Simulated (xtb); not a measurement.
xtb input:

```bash
xtb mol.xyz --gfn 2 --sp --chrg -1 --uhf 0
```
mol.xyz:
```
10

C     -0.10644814     0.00012443     0.65826033
C     -0.01250920     1.23540580    -0.20866068
C     -0.01309094    -1.23546271    -0.20828770
H      0.75140505     0.00002762     1.35496915
H      0.06818934     2.15573248     0.38660255
H      0.06717427    -2.15564754     0.38725335
H      0.85621810     1.26051106    -0.94069973
H     -0.90284048     1.36033553    -0.84804432
H     -0.90348099    -1.36016621    -0.84763366
H      0.85562439    -1.26119803    -0.94031908
```

Predict the final energy.

-10.06368 Eh (GFN2-xTB).
